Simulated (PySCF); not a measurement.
Point-charge models of `COC1C=C1` against its computed dipole.

Coordinates (PBE0-D3(BJ)/def2-SVP, Å) and charges (e) from the PBE0/pcSseg-1 density (PySCF):

```csv
atom,x,y,z,Mulliken,IAO,Hirshfeld,ESP-fitted
C1,1.688,0.059,-0.408,-0.0376,-0.1932,-0.0439,-0.1893
O2,0.654,-0.729,0.098,-0.4775,-0.3936,-0.1577,-0.2580
C3,-0.605,-0.325,-0.335,+0.1078,+0.0752,+0.0131,+0.0728
C4,-1.753,-0.552,0.560,-0.0839,-0.1404,-0.0453,-0.2342
C5,-1.379,0.691,0.431,-0.0998,-0.1691,-0.0531,-0.1764
H6,1.700,0.071,-1.516,+0.0847,+0.1144,+0.0318,+0.0792
H7,1.622,1.109,-0.060,+0.0849,+0.1143,+0.0291,+0.1008
H8,2.640,-0.364,-0.056,+0.1205,+0.1522,+0.0477,+0.1235
H9,-0.706,-0.402,-1.434,+0.1022,+0.1015,+0.0256,+0.0834
H10,-2.409,-1.294,1.012,+0.0978,+0.1698,+0.0781,+0.2117
H11,-1.507,1.736,0.702,+0.1009,+0.1690,+0.0747,+0.1865
```

Q: Compute μ = Σ q r for each scheme (1 e·Å = 4.803 D) and compare with the dipole of the full density.

A: The full density gives (-0.49, 1.18, -0.39) D, 1.33 D in size; dipole vectors point from the negative to the positive end.

```json
{"scheme": "Mulliken", "μx": "-0.08", "μy": "1.69", "μz": "-1.32", "size (D)": "2.15", "share of the full size (%)": "161", "angle to the full dipole (°)": "27"}
{"scheme": "IAO", "μx": "-0.50", "μy": "1.56", "μz": "-0.87", "size (D)": "1.85", "share of the full size (%)": "139", "angle to the full dipole (°)": "12"}
{"scheme": "Hirshfeld", "μx": "-0.60", "μy": "0.63", "μz": "-0.04", "size (D)": "0.87", "share of the full size (%)": "65", "angle to the full dipole (°)": "25"}
{"scheme": "ESP-fitted", "μx": "-0.50", "μy": "1.20", "μz": "-0.42", "size (D)": "1.36", "share of the full size (%)": "102", "angle to the full dipole (°)": "1"}
```

Q: Which set comes closest?

A: Length of the difference vector: ESP-fitted 0.04 D, IAO 0.61 D, Hirshfeld 0.65 D, Mulliken 1.14 D. Closest: ESP-fitted. The schemes that divide the density aren't constrained to reproduce the dipole.

Q: What is left for the Hirshfeld atoms' own dipoles?

A: The Hirshfeld atoms' densities add up to the full density, so μ = Σ q r + Σ (atomic dipoles). The atomic dipoles sum to (-0.49, 1.18, -0.39) − (-0.60, 0.63, -0.04) = (0.11, 0.55, -0.35) D, 0.65 D in size.

Q: With the origin at the mean of the coordinates, (-0.005, 0.000, -0.091) Å, which are the largest single terms, by size, of the IAO dipole along the direction of the full one?

A: O2 +1.78, H11 +1.51, H8 -0.96, C5 -0.78, H10 -0.47 D; all 11 atoms together +1.81 D. The single terms depend on the origin, their sum doesn't.

Q: Give the size of the full dipole in other units.

A: 1.33 D = 0.525 au = 0.278 e·Å = 4.45 × 10⁻³⁰ C·m.

One conformer (not necessarily the lowest) at the PBE0-D3(BJ)/def2-SVP geometry, without solvent, vibrations or thermal averaging.

These values come from a run that also computed NMR shieldings. The run took 8.2 s on one thread, Arm Neoverse V1, shared host.

The values belong to the conformer `[CH3:1][O:2][CH:3]1[CH:4]=[CH:5]1`: C1–O2–C3–C4 -150°.
